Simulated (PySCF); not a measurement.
A survey of ¹⁵N NMR shifts

[PySCF 2.14: shieldings: GIAO PBE0/pcSseg-1; GFN2-xTB structure; equivalent nuclei averaged; a single conformation; non-relativistic Hamiltonian; no solvent model]

Shieldings were converted by a linear fit to measured shifts: ¹⁵N (scatter 6.3 ppm rms vs CH3NO2, solution or neat liquid). A few per cent of atoms miss by over 2 rms, more outside the fitted compound classes.

(1) Give the ¹⁵N shifts of `C=C[C@@]1(N(C)C)[SiH2][C@@H]1C`.

(2) Match the shifts -42.5, -333.3, -372.4 ppm to `CN(C)c1ccccc1`, `C=C(C)[Si@H](/C=C\C)NC`, `C=C/C=C\C(=C)/C=N\C`.

Results:

(1) 
```csv
compound,environment,δ (ppm)
C=C[C@@]1(N(C)C)[SiH2][C@@H]1C,amine nitrogen,-362.6
```

(2) -42.5: C=C/C=C\C(=C)/C=N\C (imine nitrogen); -333.3: CN(C)c1ccccc1 (aniline-type nitrogen); -372.4: C=C(C)[Si@H](/C=C\C)NC (nitrogen bonded to C, Si, H).

Timing: 4 timed runs behind this (PBE0/pcSseg-1 NMR shielding; inputs of 20 to 24 atoms) took 37 to 96 s of wall time each, on one thread of Arm Neoverse N1 or Arm Neoverse V1 (where recorded). Some hosts were shared with other jobs, which can slow a run.
